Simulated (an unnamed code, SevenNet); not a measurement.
**CdGa₂Se₄ (I-4, No. 82): properties by level of theory**

| level (code) | equilibrium lattice constant a (Å) | lattice parameter c (Å) |
|---|---|---|
| SevenNet-0 | (withheld) | 10.989 |
| SevenNet-l3i5 | 5.885 | 10.988 |
| PBEsol (unnamed code) | (withheld) | (withheld) |

Q: Fill in the missing entries.

A: 
- SevenNet-0, equilibrium lattice constant a (Å): 5.868
- PBEsol (unnamed code), equilibrium lattice constant a (Å): 5.726
- PBEsol (unnamed code), lattice parameter c (Å): 10.782

The unnamed code's density-functional and Hartree–Fock values are scalar-relativistic unless marked +SOC, with PAW data made under PBE.

The computed numbers hold no vibrational or temperature effects.
